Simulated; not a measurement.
Reactions of C$_{3}$H$_{7}$FN$_{2}$ (`CC(=N)C(N)F`).

Program: an electronic-structure code. Geometries: PBE0-D4/def2-TZVP. ΔE: electronic, gas phase. CBS: MP2 limit from def2 TZ/QZ plus the TZ coupled-cluster correction, frozen cores. This one scheme is used for every species. One conformer a species, not always the lowest.

(1) Order these by ΔE at CCSD(T)/CBS, lowest first. (Estimate.)
A. `CC(=N)C(N)F` + CH₄ → `CC(C)=N` + `NCF`
B. `CC(=N)C(N)F` + `OCF` → `NC(F)OCF` + `CC=N`
C. `CC(=N)C(N)F` + H₂ → `CC=N` + `NCF`

Largest T1 diagnostic: 0.012, for `NC(F)OCF`.

## Answers

(1) C (-0.32 eV), A (+0.14 eV), B (+0.24 eV).

Wall-clock times of runs on species here: PBE0-D4/def2-TZVP vibrational analysis (7 runs), 0.15 s to 4.8 min each. They ran on 2 to 4 threads of various Arm Neoverse and Intel Xeon processors (where recorded). Some shared hosts; development build.
